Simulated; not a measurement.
For cubic perovskite KNbO3 (cubic high-temperature phase), revPBE (plane waves, PAW) gives:

| Property | Result |
|---|---|
| lattice constant a | 4.050 Å |
| bulk modulus | 166 GPa |
| cohesive energy | 5.54 eV/atom |
| band gap | 1.52 eV |

Task: What does r²SCAN+rVV10 (plane waves, PAW) give for the same quantities?

Result: 
- lattice constant a: 3.987 Å (decreases by 1.6 %)
- bulk modulus: 199 GPa (goes up by 20 %)
- cohesive energy: 6.07 eV/atom (grows by 0.53 eV/atom)
- band gap: 1.95 eV (grows by 0.43 eV)

Changes are worked out from the printed values. The cohesive energies refer to different states of the free Nb atom: 5 unpaired electrons in revPBE, 3 in r²SCAN+rVV10 (the real atom's ground state has 5), so part of their change comes from the atom.

Unless a cell is named, each level is at its own relaxed cell (revPBE 13.29, r²SCAN+rVV10 12.68 Å³/atom).

Spin–orbit coupling is included only where a level's name says +SOC; with heavier elements it mostly lowers gaps and can invert bands. Density-functional gaps are differences of (generalised) Kohn–Sham levels.

Caveats: the relaxation could not lower the start's symmetry, so the cell can be a saddle point above a distorted one (revPBE, r²SCAN+rVV10). The program's density-functional and Hartree–Fock values are scalar-relativistic unless marked +SOC, with PAW data made under PBE.
